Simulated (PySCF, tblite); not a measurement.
# C₄H₉N: protonation, part 3 of 3

tblite 0.8.0 and PySCF 2.14.0. Atoms count from 0. The steps go on from the part before.

## 15. Harmonic vibrations (C4H10N+, C[C+](C)CN): PBE0-D3(BJ)/def2-SVP

What the job is given:

```
{"job": {"xc": "PBE0", "basis": "def2-SVP", "d3": "d3bj", "grid": 2, "kind": "hessian"}, "charge": 1, "multiplicity": 1}
C     -1.036296     1.271993    -1.096512
C     -0.432332     0.232828    -0.269822
C     -1.235881    -0.632385     0.565674
C      1.026576     0.057300    -0.279132
N      1.541284    -0.945901     0.580216
H     -1.651488     1.931776    -0.454942
H     -0.319814     1.867245    -1.675923
H     -2.312567    -0.605446     0.362863
H     -1.058043    -0.310326     1.615324
H     -0.782569    -1.643152     0.564930
H      1.245491    -0.161588    -1.349392
H      1.458119     1.085270    -0.185691
H      1.705886    -0.626225     1.531299
H      2.393507    -1.373309     0.231090
H     -1.776873     0.794293    -1.766367
```

The program printed:

```text
coarse grid: 11608 points
cycle   1  E = -212.4312203983  dE =  6.519e-01  |g| = 4.135e-01  |ddm| = 3.700e+00
cycle   2  E = -212.3753540746  dE =  5.587e-02  |g| = 6.276e-01  |ddm| = 1.210e+00
cycle   3  E = -212.4701481320  dE = -9.479e-02  |g| = 8.927e-02  |ddm| = 7.864e-01
cycle   4  E = -212.4720613120  dE = -1.913e-03  |g| = 2.778e-02  |ddm| = 1.300e-01
cycle   5  E = -212.4722616758  dE = -2.004e-04  |g| = 5.364e-03  |ddm| = 3.090e-02
cycle   6  E = -212.4722693845  dE = -7.709e-06  |g| = 1.972e-03  |ddm| = 8.774e-03
final grid: 109544 points
cycle   7  E = -212.4971709034  dE = -2.771e-05  |g| = 6.413e-03  |ddm| = 2.710e-02
cycle   8  E = -212.4971690055  dE =  1.898e-06  |g| = 7.266e-03  |ddm| = 1.305e-02
cycle   9  E = -212.4971811176  dE = -1.211e-05  |g| = 5.875e-04  |ddm| = 7.155e-03
cycle  10  E = -212.4971812009  dE = -8.332e-08  |g| = 1.753e-04  |ddm| = 8.458e-04
cycle  11  E = -212.4971812096  dE = -8.650e-09  |g| = 4.400e-05  |ddm| = 2.970e-04
cycle  12  E = -212.4971812104  dE = -8.588e-10  |g| = 2.711e-05  |ddm| = 1.157e-04
cycle  13  E = -212.4971812107  dE = -2.483e-10  |g| = 4.455e-06  |ddm| = 4.284e-05
cycle  14  E = -212.4971812107  dE = -1.489e-11  |g| = 1.457e-06  |ddm| = 2.090e-05
converged SCF energy = -212.4971812107

mode    cm-1
  1      66.6
  2     154.7
  3     208.9
  4     227.1
  5     285.9
  6     375.3
  7     398.5
  8     551.2
  9     629.3
 10     735.0
 11     776.4
 12     829.8
 13     937.8
 14     971.0
 15    1029.2
 16    1143.7
 17    1184.3
 18    1218.4
 19    1262.5
 20    1293.4
 21    1299.1
 22    1307.3
 23    1343.3
 24    1372.2
 25    1408.7
 26    1442.8
 27    1486.2
 28    1510.4
 29    1644.9
 30    2930.2
 31    3000.5
 32    3005.0
 33    3030.8
 34    3059.9
 35    3096.3
 36    3199.1
 37    3211.4
 38    3580.9
 39    3669.8
ZPE 352.167  H(298)-E 373.739  G(298)-E 273.488 kJ/mol  S 336.24 J/(mol K)
```

Run time: 7.3 min. Hardware: 1 thread of Arm Neoverse N1, shared host; peak memory 1.7 GiB.

Zero-point energy 352.17 kJ/mol (xTB gave 341.96).

## 16. Single point (C4H10N+, C[C+](C)CN): wB97X-D3(BJ)/def2-TZVP

Geometry: PBE0-D3(BJ)/def2-SVP.

The job, as its differences from that of step 15:

```diff
@@ -1,2 +1,2 @@
-{"job": {"xc": "PBE0", "basis": "def2-SVP", "d3": "d3bj", "grid": 2, "kind": "hessian"}, "charge": 1, "multiplicity": 1}
+{"job": {"kind": "sp", "xc": "wB97X", "basis": "def2-TZVP", "d3": "d3bj", "grid": 2}, "charge": 1, "multiplicity": 1}
 C     -1.036296     1.271993    -1.096512
```

The program printed:

```text
coarse grid: 11608 points
cycle   1  E = -213.0525631143  dE =  9.514e-01  |g| = 4.416e-01  |ddm| = 2.616e+00
cycle   2  E = -213.0794761052  dE = -2.691e-02  |g| = 3.535e-01  |ddm| = 6.797e-01
cycle   3  E = -213.1067325006  dE = -2.726e-02  |g| = 4.424e-02  |ddm| = 2.557e-01
cycle   4  E = -213.1072259501  dE = -4.934e-04  |g| = 1.335e-02  |ddm| = 9.874e-02
cycle   5  E = -213.1072697515  dE = -4.380e-05  |g| = 4.401e-03  |ddm| = 1.969e-02
cycle   6  E = -213.1072757430  dE = -5.991e-06  |g| = 1.240e-03  |ddm| = 1.176e-02
final grid: 109544 points
cycle   7  E = -213.0881930927  dE = -5.248e-05  |g| = 2.684e-03  |ddm| = 4.850e-02
cycle   8  E = -213.0881945275  dE = -1.435e-06  |g| = 1.463e-03  |ddm| = 5.257e-03
cycle   9  E = -213.0881949822  dE = -4.547e-07  |g| = 2.880e-04  |ddm| = 1.243e-03
cycle  10  E = -213.0881950251  dE = -4.296e-08  |g| = 1.369e-04  |ddm| = 6.588e-04
cycle  11  E = -213.0881950334  dE = -8.237e-09  |g| = 4.477e-05  |ddm| = 1.673e-04
converged SCF energy = -213.0881950334
```

It took 20 s on 1 thread of Arm Neoverse N1, shared host; peak memory 0.72 GiB.

## 17. Protonation: wB97X-D3(BJ)/def2-TZVP

This step combines the energies above: geometries from PBE0-D3(BJ)/def2-SVP, zero-point and thermal terms from PBE0-D3(BJ)/def2-SVP.

What the job is given:

```
{"job": {"kind": "pa", "geom": {"xc": "PBE0", "basis": "def2-SVP", "d3": "d3bj", "grid": 1}, "hess": 1, "level": {"xc": "wB97X", "basis": "def2-TZVP", "d3": "d3bj"}}, "charge": 0, "multiplicity": 1}
C     -0.932977     1.405911    -0.659610
C     -0.460246     0.227650    -0.237691
C     -1.292852    -0.769468     0.508338
C      0.973089    -0.169360    -0.488469
N      1.661109    -0.456137     0.758059
H     -1.972695     1.700134    -0.490039
H     -0.294155     2.113243    -1.196933
H     -2.292971    -0.379203     0.741916
H     -0.783831    -1.059738     1.439723
H     -1.409945    -1.693410    -0.083714
H      0.974705    -1.096497    -1.090209
H      1.453411     0.609952    -1.115078
H      1.794303     0.402804     1.288304
H      2.586033    -0.839115     0.579562
```

Output (the driver's rows laid out field by field):

```text
protonation site by site, wB97X-D3(BJ)/def2-TZVP // PBE0-D3(BJ)/def2-SVP

row 1
  formula                 C4H10N
  charge                  1
  multiplicity            1
  smiles                  C=C(C)C[NH3+]
  kept                    yes
  pieces                  1
  point_group             C1
  atom                    4
  element                 N
  electronic              957.83
  enthalpy                925.27
  free_energy             894.44
  share_gas               1.0

row 2
  formula                 C4H10N
  charge                  1
  multiplicity            1
  smiles                  C[C+](C)CN
  kept                    yes
  pieces                  1
  point_group             C1
  atom                    0
  element                 C
  electronic              868.01
  enthalpy                851.23
  free_energy             823.07
  share_gas               3.137e-13
```

It took 24 min on 1 thread of Arm Neoverse N1, shared host; peak memory 0.72 GiB.

Energy given off on adding a proton (kJ/mol, gas phase, 298 K for the thermal columns):

```
site        product  electronic  enthalpy  free energy
  N4  C=C(C)C[NH3+]       957.8     925.3        894.4
  C0     C[C+](C)CN       868.0     851.2        823.1
```

## 18. Outcome

The summary covers parts 1 to 3.

| quantity | value |
| --- | --- |
| strongest single infrared mode (GFN2-xTB) | 2832 cm⁻¹, 107 km/mol |
| zero-point energy (GFN2-xTB) | 77.2 kcal/mol |
| point group | C1 |
| rotational constants (main isotopes) | 7.50, 3.89, 2.91 GHz |
| surface potential, least and greatest | -1.39 V and 1.38 V |
| proton affinity (−ΔH), N4 (wB97X-D3(BJ)/def2-TZVP) | 925.3 kJ/mol |
| proton affinity (−ΔH), C0 (wB97X-D3(BJ)/def2-TZVP) | 851.2 kJ/mol |

No mode is imaginary among the 36: a minimum at this level. The strongest single mode, at 2832 cm⁻¹, moves mainly H11. Unscaled tight-binding wavenumbers are off by several per cent, some by more. Its intensities can rank the bands wrongly. Over 3 steps the energy fell by 0.043 eV; of the close pairs, C0–H5 changed most, 1.077 to 1.094 Å (PBE0/def2-SVP). At wB97X-D3(BJ)/def2-TZVP the proton affinity (−ΔH) runs from 851.2 kJ/mol (C0) to 925.3 kJ/mol (N4).
